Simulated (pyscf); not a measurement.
Elementary routes open to HO–SiH₂–F + NH₃ in the gas phase (singlet surface):
A. H₂N–SiH₂–OH + HF (F–Si, H–N broken; N–Si, F–H formed)
B. H₂O + H₂N–SiH₂–F (O–Si, H–N broken; H–O, N–Si formed)

Single points on ωB97X-D3(BJ)/def2-SVP structures (PySCF, gas phase). Correlated levels are frozen-core, on RHF or UHF. ΔMP2 is the change of the MP2 total energy from the triple- to the quadruple-zeta basis.

Q: Rank the routes by free-energy barrier at 900 K, lowest first, for CCSD(T)/def2-TZVPP + ΔMP2(QZVPP) energies (ideal gas, 1 atm, RRHO with modes under 100 cm⁻¹ raised to 100, one conformer, R ln 2 for chiral ones without a mode under 150 cm⁻¹).

A: B (59.3 kcal/mol), A (61.2 kcal/mol)

Route B is the fastest of these, ahead of the next by 2.0 kcal/mol. The most stable products are those of B (ΔG = +9.5 kcal/mol), so kinetics and thermodynamics agree. At 298 K B is still the fastest. A: On the reactant side the descent ends in an adduct with a N–Si contact (not fully relaxed), 4.6 kcal/mol over the separated species and 18.4 kcal/mol under the saddle at ωB97X-D3(BJ)/def2-TZVP. On the product side the descent ends in a bound adduct, 12.7 kcal/mol under the separated species and 14.5 kcal/mol under the saddle at ωB97X-D3(BJ)/def2-TZVP. B: On the reactant side the descent ends in an adduct with a N–Si contact, 4.4 kcal/mol under the separated species and 27.7 kcal/mol under the saddle at ωB97X-D3(BJ)/def2-TZVP. On the product side the descent ends in a complex, 4.6 kcal/mol under the separated species and 18.4 kcal/mol under the saddle at ωB97X-D3(BJ)/def2-TZVP. Only these routes are compared; each barrier is that of the saddle found, and lower ones may exist. The CCSD(T) − MP2 part came from the unnamed code, without density fitting, on the same reference.
